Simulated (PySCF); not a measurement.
Singlet and triplet states: diradicals and antiaromatic rings. Isolated molecules, 0 K electronic values unless said otherwise. Strings in code marks are SMILES.

All values below come from PBE-D3(BJ)/def2-TZVP // B3LYP-D3(BJ)/def2-TZVP in PySCF. All candidates: neutral, multiplicity 3. 

```
Item                             Result
-----------------------------  --------
highest occupied spin orbital  -4.63 eV
dipole moment                    0.24 D
```

### Question
Say which member has these values.
A) `[SiH2]C[SiH2]`
B) `[CH2][SiH2][CH2]`
C) `[CH2]C([CH2])=O`
D) `[CH2]C[CH2]`

### Answer
D, `[CH2]C[CH2]`. The others give `[CH2]C([CH2])=O`: -5.70 eV, 2.72 D; `[SiH2]C[SiH2]`: -4.36 eV, 0.81 D; `[CH2][SiH2][CH2]`: -5.50 eV, 0.62 D
